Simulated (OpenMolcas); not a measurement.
# HNO (nitroxyl): a chain of runs

Wanted: a single-point energy (UHF/STO-3G), then the energy (CASSCF(4,4)/STO-3G), then the energy (CASPT2(4,4)/STO-3G), then a single-point energy (SC-NEVPT2(4,4)/STO-3G), then a single-point energy (MRCI(4,4)/STO-3G) of HNO (nitroxyl). 

The results are computed with OpenMolcas 26.06.

2 further runs of the same task are left out: 2 that didn't finish.

**1. Starting point**

The species is HNO (3 atoms), meant as a singlet with charge 0. SMILES: `N=O`. The N1–H3 distance was set to 2.658 Å, away from the relaxed value. At this shape a bond of the SMILES string is far longer than usual.

Bond lengths: N1–O2 1.190 Å.

**2. A single-point energy at UHF/STO-3G (run 1)**

Input file step1.inp:

```
>>> EXPORT MOLCAS_PRINT=2
&GATEWAY
BASLIB = $CurrDir
BASISSET
N.STO-3G....
N1 -0.001850 1.846946 0.216125 angstrom
End of Basis
BASISSET
O.STO-3G....
O2 1.037150 1.931356 0.789785 angstrom
End of Basis
BASISSET
H.STO-3G....
H3 -0.471600 -0.709980 -0.339350 angstrom
End of Basis
&SEWARD
&SCF
UHF
SCRAMBLE = 0.25
PRORBITALS = 1 1
```

The basis set STO-3G is read from a file made from the Basis Set Exchange's data (not shown).

Launch:

```
$ export MOLCAS_MEM=1860
$ pymolcas step1.inp > step1.log
```

The log of the run, cut to the lines that bear on the results:

```text
--- Start Module: gateway ---
[...]
--- Stop Module: gateway /rc=_RC_ALL_IS_WELL_ ---
--- Start Module: seward ---
[...]
      Basis functions           11
--- Stop Module: seward /rc=_RC_ALL_IS_WELL_ ---
--- Start Module: scf ---
[...]
       Convergence after  43 Iterations
[...]
::    Total SCF energy                               -128.0077137021
[...]
      Total spin, S                                     0.7749970768
[...]
      Total electronic charge=   16.000000
      Total            charge=   -0.000000
[...]
      Dipole Moment (debye):
      Origin of the operator (angstrom)=    0.5189    1.8074    0.4940
                   X=  2.3070E-01               Y=  2.7778E-02               Z=  1.2865E-01           Total=  2.6560E-01
      Quadrupole Moment (debye*angstrom):
[...]
--- Stop Module: scf /rc=_RC_ALL_IS_WELL_ ---
[...]
```

It took 2.3 s on 1 thread of Arm Neoverse V1, shared host; peak memory 0.37 GiB.

**3. A single-point energy at CASSCF(4,4)/STO-3G (run 2)**

Input file step2.input:

```
* HNO CASSCF

&GATEWAY
  BASLIB
  $CurrDir
  BASISSET
  N.STO-3G....
  N1 -0.001850 1.846946 0.216125 angstrom
  End of Basis
  BASISSET
  O.STO-3G....
  O2 1.037150 1.931356 0.789785 angstrom
  End of Basis
  BASISSET
  H.STO-3G....
  H3 -0.471600 -0.709980 -0.339350 angstrom
  End of Basis

&SEWARD

&RASSCF
  FILEORB
  $CurrDir/step1.UnaOrb
  SPIN
  1
  NACTEL
  4 0 0
  INACTIVE
  6
  RAS2
  4
  ORBLISTING
  Nothing
  ORBAPPEAR
  Compact
```

The basis set STO-3G is read from a file made from the Basis Set Exchange's data (not shown).

Launch:

```
$ export MOLCAS_MEM=1860
$ pymolcas step2.input > step2.log
```

The log of the run, cut to the lines that bear on the results:

```text
--- Start Module: gateway ---
[...]
--- Stop Module: gateway /rc=_RC_ALL_IS_WELL_ ---
--- Start Module: seward ---
[...]
      Basis functions           11
--- Stop Module: seward /rc=_RC_ALL_IS_WELL_ ---
--- Start Module: rasscf ---
[...]
      Number of active orbitals                  4
[...]
      Spin quantum number                      0.0
[...]
      Active orbitals                            4
[...]
      Number of CSFs                            20
[...]
      Number of root(s) required                 1
[...]
      Convergence after 16 iterations
[...]
      printout of CI-coefficients larger than  0.05 for root  1
      energy=    -128.053923
      conf/sym  1111     Coeff  Weight
             1  2200  -0.73400 0.53876
             6  2020   0.62356 0.38883
            10  udud  -0.05797 0.00336
            14  0202   0.19920 0.03968
            20  0022  -0.16885 0.02851
      Natural orbitals and occupation numbers for root  1
      sym 1:   1.859400   1.161098   0.838900   0.140602
      ************************************************************************************************************************
      *                                                    Final results                                                     *
[...]
::    RASSCF root number  1 Total energy:   -128.05392294
[...]
      Total electronic charge=   16.000000
      Total            charge=   -0.000000
[...]
      Dipole Moment (debye):
      Origin of the operator (angstrom)=    0.5189    1.8074    0.4940
                   X=  2.9289E-01               Y=  3.4010E-02               Z=  1.6290E-01           Total=  3.3686E-01
      Quadrupole Moment (debye*angstrom):
[...]
--- Stop Module: rasscf /rc=_RC_ALL_IS_WELL_ ---
[...]
```

It took 1.7 s on 1 thread of Arm Neoverse V1, shared host; peak memory 0.37 GiB.

**4. A single-point energy at CASPT2(4,4)/STO-3G (run 3)**

Input file step3.inp:

```
* HNO CASPT2
>>> EXPORT MOLCAS_PRINT=2

&GATEWAY
  BasLib=$CurrDir
  BasisSet
  N.STO-3G....
  N1 -0.001850 1.846946 0.216125 angstrom
  End of Basis
  BasisSet
  O.STO-3G....
  O2 1.037150 1.931356 0.789785 angstrom
  End of Basis
  BasisSet
  H.STO-3G....
  H3 -0.471600 -0.709980 -0.339350 angstrom
  End of Basis

&SEWARD

&RASSCF
  FileOrb=$CurrDir/step2.RasOrb
  Spin=1
  Nactel=4 0 0
  Inactive=6
  Ras2=4
  OrbListing=Nothing
  OrbAppear=Compact

&CASPT2
  Imaginary=0.1
  Frozen=2
```

The basis set STO-3G is read from a file made from the Basis Set Exchange's data (not shown).

Launch:

```
$ export MOLCAS_MEM=1860
$ pymolcas step3.inp > step3.log
```

The log of the run:

```text
--- Start Module: gateway ---

                                              &GATEWAY

                       available to each process: 1.9 GB of memory, 1 thread

 Basis Set     1 Label: N.STO-3G....
 Basis set is read from library:.
 basistype.tbl is not found

 Basis Set     2 Label: O.STO-3G....
 Basis set is read from library:.
 basistype.tbl is not found

 Basis Set     3 Label: H.STO-3G....
 Basis set is read from library:.
 basistype.tbl is not found

++    Symmetry information:
      ---------------------

                    Character Table for C1

                             E
                    a        1  x, y, xy, Rz, z, xz, Ry, yz, Rx, I
--

++    Basis set information:
      ----------------------

      Basis set label: N.STO-3G.........

      Electronic valence basis set:
      ------------------
      Associated Effective Charge   7.000000 au
      Associated Actual Charge      7.000000 au
      Nuclear Model: Point charge

      Shell  nPrim  nBasis  Cartesian Spherical Contaminant
         s       6       2        X
         p       3       1        X

      Basis set label: O.STO-3G.........

      Electronic valence basis set:
      ------------------
      Associated Effective Charge   8.000000 au
      Associated Actual Charge      8.000000 au
      Nuclear Model: Point charge

      Shell  nPrim  nBasis  Cartesian Spherical Contaminant
         s       6       2        X
         p       3       1        X

      Basis set label: H.STO-3G.........

      Electronic valence basis set:
      ------------------
      Associated Effective Charge   1.000000 au
      Associated Actual Charge      1.000000 au
      Nuclear Model: Point charge

      Shell  nPrim  nBasis  Cartesian Spherical Contaminant
         s       3       1        X
--

++    Molecular structure info:
      -------------------------

                    ************************************************
                    **** Cartesian Coordinates / bohr, angstrom ****
                    ************************************************

     Center  Label                x              y              z                     x              y              z
        1      N1              -0.003496       3.490222       0.408417             -0.001850       1.846946       0.216125
        2      O2               1.959929       3.649734       1.492477              1.037150       1.931356       0.789785
        3      H3              -0.891195      -1.341668      -0.641279             -0.471600      -0.709980      -0.339350

                    ***************************************
                    *    InterNuclear Distances / bohr    *
                    ***************************************

               1 N1            2 O2            3 H3
    1 N1       0.000000
    2 O2       2.248482        0.000000
    3 H3       5.023647        6.131551        0.000000

                    *******************************************
                    *    InterNuclear Distances / angstrom    *
                    *******************************************

               1 N1            2 O2            3 H3
    1 N1       0.000000
    2 O2       1.189845        0.000000
    3 H3       2.658400        3.244677        0.000000
--

            Nuclear Potential Energy             27.60383168 au

--- Stop Module: gateway /rc=_RC_ALL_IS_WELL_ ---

--- Start Module: seward ---

                                              &SEWARD

                       available to each process: 1.9 GB of memory, 1 thread

               SEWARD will generate:
                  Multipole Moment integrals up to order  2
                  Kinetic Energy integrals
                  Nuclear Attraction integrals (point charge)
                  One-Electron Hamiltonian integrals
                  Velocity integrals
                  Orbital angular momentum around (  0.9805   3.4155   0.9335 )
                  Velocity quadrupole around (  0.9805   3.4155   0.9335 )
                  Two-Electron Repulsion integrals

                   Integrals are discarded if absolute value <: 1.00E-14
                   Integral cutoff threshold is set to       <: 1.00E-16

            Nuclear Potential Energy             27.60383168 au

      Basis set specifications :
      Symmetry species         a
      Basis functions           11

--- Stop Module: seward /rc=_RC_ALL_IS_WELL_ ---

--- Start Module: rasscf ---

                                              &RASSCF

                       available to each process: 1.9 GB of memory, 1 thread

      Header of the ONEINT file:
      --------------------------

      OrdInt status: non-squared

      Cartesian coordinates in angstrom:
      -----------------------------------------------------
      No.  Label        X            Y            Z
      -----------------------------------------------------
       1   N1        -0.00185000   1.84694600   0.21612500
       2   O2         1.03715000   1.93135600   0.78978500
       3   H3        -0.47160000  -0.70998000  -0.33935000
      -----------------------------------------------------
      Nuclear repulsion energy =   27.60383168

++    Wave function specifications:
      -----------------------------

      Number of closed shell electrons          12
      Number of electrons in active shells       4
      Max number of holes in RAS1 space          0
      Max nr of electrons in RAS3 space          0
      Number of inactive orbitals                6
      Number of active orbitals                  4
      Number of secondary orbitals               1
      Spin quantum number                      0.0
      State symmetry                             1
--

++    Orbital specifications:
      -----------------------

      Symmetry species                           1
                                                 a
      Frozen orbitals                            0
      Inactive orbitals                          6
      Active orbitals                            4
      RAS1 orbitals                              0
      RAS2 orbitals                              4
      RAS3 orbitals                              0
      Secondary orbitals                         1
      Deleted orbitals                           0
      Number of basis functions                 11
--

++    CI expansion specifications:
      ----------------------------

      Number of CSFs                            20
      Number of spin combinations               21
      Number of determinants                    36
      Number of root(s) required                 1
      Root chosen for geometry opt.              1
      CI root used                               1

      highest root included in the CI            1
      max. size of the explicit Hamiltonian     20
--

++    Optimization specifications:
      ----------------------------

      RASSCF algorithm: Conventional
      Maximum number of macro iterations       200
      Maximum number of SX iterations          100
      Threshold for RASSCF energy            1.000E-08
      Threshold for max MO rotation          1.000E-01
      Threshold for max BLB element          1.000E-04
      Level shift parameter                  5.000E-01
      Make Quasi-Newton update
--

      The MO-coefficients are taken from the file:
      step2.RasOrb
      Title: RASSCF average (pseudo-natural) orbitals

      Total molecular charge    0.00

      ************************************************************************************************************************
      *                                            Wave function control section                                             *
      ************************************************************************************************************************

                                         RASSCF iterations: Energy and convergence statistics
                                         ----------------------------------------------------

          iter iter root      energy       change     param      element    value   shift minimum  type update hh:mm:ss
 Nr of preliminary CI iterations:   1
        1   1    3    1  -128.05392294    0.00E+00  -1.27E-05    5   9 1 -8.10E-06   0.03   0.00    SX    NO    0:00:00
        2   1    3    1  -128.05392294   -3.47E-10  -8.75E-06    6  11 1 -4.64E-06   0.03   0.00    SX    NO    0:00:00
        3   1    3    1  -128.05392294   -1.48E-10  -7.05E-06    5   9 1 -2.67E-06   0.03   0.00    SX    NO    0:00:00
        4   1    2    1  -128.05392294   -7.25E-11  -5.67E-06    6  11 1 -1.44E-06   0.03   0.00    SX    NO    0:00:00
      Convergence after  4 iterations
        5   1    2    1  -128.05392294   -4.02E-11  -5.67E-06   10  11 1  1.11E-06   0.03   0.00    SX    NO    0:00:00

      ************************************************************************************************************************
                                                      Wave function printout:
                       occupation of active orbitals, and spin coupling of open shells (u,d: Spin up or down)
      ************************************************************************************************************************

      Note: transformation to natural orbitals
      has been made, which may change the order of the CSFs.

      printout of CI-coefficients larger than  0.05 for root  1
      energy=    -128.053923
      conf/sym  1111     Coeff  Weight
             1  2200  -0.73400 0.53876
             6  2020   0.62356 0.38883
            10  udud  -0.05796 0.00336
            14  0202   0.19920 0.03968
            20  0022  -0.16885 0.02851

      Natural orbitals and occupation numbers for root  1
      sym 1:   1.859401   1.161098   0.838901   0.140601

      ************************************************************************************************************************
      *                                                    Final results                                                     *
      ************************************************************************************************************************

++    Final optimization conditions:
      ------------------------------

      Average CI energy                            -128.05392294
      RASSCF energy for state  1                   -128.05392294
      Super-CI energy                                -0.00000000
      RASSCF energy change                           -0.00000000
      Max change in MO coefficients               4.804E-06
      Max non-diagonal density matrix element    -5.674E-06
      Maximum BLB matrix element                  1.106E-06
      (orbital pair  10,  11 in symmetry   1)
      Norm of electronic gradient            2.372E-06
--

      Final state energy(ies):
      ------------------------

::    RASSCF root number  1 Total energy:   -128.05392294
      Von Neumann Entropy (Root   1) =  1.34824

      Mulliken population analysis for root number:  1
      -----------------------------------------------

++    Molecular charges:
      ------------------

      Mulliken charges per centre
      ---------------------------

                N1      O2      H3
      Total    6.9619  8.0355  1.0026

      N-E      0.0381 -0.0355 -0.0026

      Total electronic charge=   16.000000

      Total            charge=   -0.000000
--

      Expectation values of various properties for root number:  1
      -----------------------------------------------------------

++    Molecular properties:
      ---------------------

      Charge (e):
                      =   -0.0000
      Dipole Moment (debye):
      Origin of the operator (angstrom)=    0.5189    1.8074    0.4940
                   X=  2.9290E-01               Y=  3.4039E-02               Z=  1.6291E-01           Total=  3.3688E-01
      Quadrupole Moment (debye*angstrom):
      Origin of the operator (angstrom)=    0.5189    1.8074    0.4940
                  XX= -1.1172E+01              XY= -4.6000E-02              XZ= -1.0305E+00              YY= -1.0112E+01
                  YZ= -1.2262E-01              ZZ= -9.8563E+00
      In traceless form (debye*angstrom)
                  XX= -1.1881E+00              XY= -6.9000E-02              XZ= -1.5457E+00              YY=  4.0262E-01
                  YZ= -1.8393E-01              ZZ=  7.8548E-01
--

      Average orbitals are written to the RASORB file
      Natural orbitals for root   1 are written to the RASORB.1 file
      Spin density orbitals for root   1 are written to the SPDORB.1 file

--- Stop Module: rasscf /rc=_RC_ALL_IS_WELL_ ---

--- Start Module: caspt2 ---

                                              &CASPT2

                       available to each process: 1.9 GB of memory, 1 thread

 ###############################################################################
 ###    WARNING: User changed nr of frozen orbitals.                         ###
 ###############################################################################

++    Wave function specifications:
      -----------------------------

      Number of closed shell electrons           8
      Number of electrons in active shells       4
      Max number of holes in RAS1 space          0
      Max number of electrons in RAS3 space      0
      Number of inactive orbitals                4
      Number of active orbitals                  4
      Number of secondary orbitals               1
      Spin quantum number                      0.0
      State symmetry                             1
      Number of CSFs                            20
      Number of CASSCF root(s) available         1
      CASPT2 state passed to geometry opt.       1
      A file JOBMIX will be created
      This is a CASSCF or RASSCF reference function
--

++    Orbital specifications:
      -----------------------

      Symmetry species                           1
                                                 a
      Frozen orbitals                            2
      Inactive orbitals                          4
      Active orbitals                            4
      Secondary orbitals                         1
      Deleted orbitals                           0
      Number of basis functions                 11
--

++    CASPT2 specifications:
      ----------------------

      Type of calculation                        SS-CASPT2
      Fock operator                              state-specific
      IPEA shift                                 0.25
      Real shift                                 0.00
      Imaginary shift                            0.10
      The input orbitals will be transformed to quasi-canonical
--

--------------------------------------------------------------------------------
 Estimated memory requirements:
  POLY3 :                   250840
  RHS:                      252754
  SIGMA :                   251024
  PRPCTL:                        0
 Available workspace:    232490320

++ CASPT2 computation for group   1

********************************************************************************
 Multi-State initialization phase begins for group   1
--------------------------------------------------------------------------------
********************************************************************************
 Compute H0 matrices for state    1
--------------------------------------------------------------------------------
--------------------------------------------------------------------------------
 H0 matrices have been computed.

********************************************************************************
  CASPT2 EQUATION SOLUTION
--------------------------------------------------------------------------------
 Invalid disk address                    -8
 I/O error in DaFile_checkarg
 Unit =                    45

--- Stop Module: caspt2 /rc=-6 ---

.########################.
.# Non-zero return code #.
.########################.

    Timing: Wall=1.36 User=1.06 System=0.29
```

It took 1.6 s on 1 thread of Arm Neoverse V1, shared host; peak memory 0.37 GiB.

The program stopped with an error.

[end of part 1 of 2]
